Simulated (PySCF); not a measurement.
Spectrum to structure. Method used: PySCF 2.14.0, density-fitted response routines, TDDFT B3LYP/def2-SVPD, vertical, gas phase, core orbitals frozen in the response. Geometries: GFN2-xTB, one conformer each.

| state | λ (nm) | f |
| --- | --- | --- |
| S1 | 234.3 | 0.0061 |
| S2 | 226.4 | 0.181 |
| S3 | 215.4 | 0.011 |
| S4 | 204.8 | 0.019 |
| S5 | 192.7 | 0.021 |
| S6 | 185.1 | 0.010 |
| S7 | 184.3 | 0.0059 |
| S8 | 173.6 | 0.029 |

Triplets computed (Tamm–Dancoff): 3.88, 5.02, 5.65 eV.

Question: Which candidate is it? All have the formula C4H8S.
A. `CC1CSC1`
B. `CC[C@H]1CS1`
C. `C(=C)SCC`
D. `CC1(C)CS1`

Answer: C. Its S1, at 5.29 eV, is the highest among the candidates; the nearest of the others has S1 at 4.80 eV. S1 is HOMO→LUMO+1 (89%). Löwdin shares by element: HOMO sulfur 48%, carbon 43% or more; LUMO carbon 62% or more, sulfur 12%, hydrogen 6% or more (atoms not listed hold the other 19%). At the same level the other candidates give, for their lowest levels:
- `CC[C@H]1CS1`: 258 nm (f 0.000); 215 nm (f 0.004); 205 nm (f 0.044); 197 nm (f 0.038); 185 nm (f 0.001); T1 4.41 eV; HOMO -6.24, LUMO -0.09 eV
- `CC1CSC1`: 272 nm (f 0.000); 223 nm (f 0.000); 219 nm (f 0.030); 204 nm (f 0.029); 182 nm (f 0.005); T1 4.12 eV; HOMO -6.03, LUMO -0.13 eV
- `CC1(C)CS1`: 263 nm (f 0.000); 215 nm (f 0.021); 207 nm (f 0.023); 188 nm (f 0.036); 186 nm (f 0.000); T1 4.33 eV; HOMO -6.19, LUMO -0.14 eV

Shape of the structure used: `[CH2:1]=[CH:2][S:3][CH2:4][CH3:5]`: C1–C2–S3–C4 -3°, C2–S3–C4–C5 -78°.

Timing: 4 timed runs behind this (TDDFT B3LYP/def2-SVPD; inputs of 13 atoms) took 15 to 31 s of wall time each, on one thread of Arm Neoverse N1 or Arm Neoverse V2 (where recorded). Some hosts were shared with other jobs, which can slow a run.
